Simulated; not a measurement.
Born–Oppenheimer molecular dynamics of C$_{4}$H$_{7}$FS (13 atoms, charge 0, multiplicity 1). It starts from a relaxed structure.

The calculation used UKS PBE0/STO-3G.

| Quantity | Value |
| --- | --- |
| ensemble | NVT, Nosé–Hoover chain |
| time step | 0.5 fs |
| steps asked | 269 |
| set temperature | 1500 K |
| thermostat | time constant 100 fs, chain length 3 (defaults) |
| seed | 323847 |

First frame:

```xyz
13
Properties=species:S:1:pos:R:3
C -0.057 -1.755 -0.100
C 0.896 -0.560 0.036
S 2.441 -0.554 -0.420
C 0.192 0.693 0.666
C -0.566 1.504 -0.437
F -0.700 0.308 1.679
H -0.815 -1.552 -0.873
H 0.483 -2.669 -0.373
H -0.592 -1.913 0.848
H 0.984 1.355 1.093
H -1.039 2.389 0.009
H 0.140 1.832 -1.210
H -1.345 0.887 -0.904
```

Task: What does the run give?

Result: The run went to its last step.

- steps done: 269
- time covered: 134.5 fs
- mean temperature over the second half: 1007 K
- spread of the potential energy over the second half: 22.0 meV per atom
- mean potential energy of the second half above the start: 99.3 meV per atom

The conserved energy stayed within 0.9 meV per atom of its start (net change 0.84 meV per atom), so the integration is sound. The mean temperature of the second half is 33 % below the set value. A run of 0.13 ps of so small a system gives no equilibrium averages. Limits of this set-up: minimal basis.

Task: What happens to the structure?

Result: The same pairs are bonded in the first frame and the last. Pairs count as bonded within 1.25 times the sum of covalent radii (0.12 Å more for H–H). Another seed would give other details.

Task: How do temperature and energy run in time?

Result: 
```
time (fs)  T (K)  potential energy less start (eV)  conserved less start (meV/atom)
      0.0   1500                             0.000                             0.00
     11.0    922                             0.832                             0.50
     22.0    554                             1.375                             0.56
     33.0    801                             1.054                             0.30
     44.0    796                             1.112                             0.55
     55.0   1024                             0.850                             0.52
     66.0    996                             0.964                             0.34
     77.0    744                             1.419                             0.67
     88.0    646                             1.680                             0.84
     99.0    947                             1.363                             0.44
    110.0   1189                             1.125                             0.57
    121.0    914                             1.625                             0.90
    132.0    901                             1.744                             0.62
```

Run time: 18 min on 1 CPU thread of a shared host.
